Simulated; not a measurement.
**How the width of the whole s-p valence band of zinc-blende AlP moves with the method**

No measured value is used here.

```csv
level (code),value (eV)
LDA,11.50
BLYP,11.44
PBE,11.49
PBEsol,11.51
RPBE,11.47
B3LYP (VWN-RPA form),12.50
HSE06,12.74
PBE0,12.83
```

Widths are read from band energies on the run's k points.  Values are at the measured cell. Cutoffs and k meshes differ between the levels. The program's density-functional and Hartree–Fock values are scalar-relativistic unless marked +SOC, with PAW data made under PBE.

The program is a quantum-chemistry and plane-wave code.
